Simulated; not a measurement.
Species: NH₃ (charge 0, triplet). 
Coordinates optimised at B3LYP-D3(BJ)/def2-TZVP:
```
N
H 1 1.1010
H 1 1.1010 2 120.00
H 1 1.1010 2 120.00 3 180.00
```
Charge 0, spin multiplicity 3.

Basis-set convergence of Hartree-Fock and MP2 correlation energies (hartree) with the program. Frozen core in correlated methods unless marked; unrestricted references for open shells; no spin-orbit coupling. No relativistic terms.

| basis | functions | E(HF) | E(corr, MP2) |
|---|---|---|---|
| def2-SVP | 29 | -55.95317 | -0.16344 |
| def2-TZVPP | 73 | -56.03477 | -0.20200 |
| def2-QZVPP | 147 | -56.04346 | -0.21503 |

**Question.** Extrapolate the correlation energy of the two largest sets (X = 3 and 4) as X^-3.

**Answer.** E(corr) = (64·(-0.21503) - 27·(-0.20200))/37 = -0.2245 Eh, an estimate of the basis-set limit. The largest set recovers 95.8 % of it.
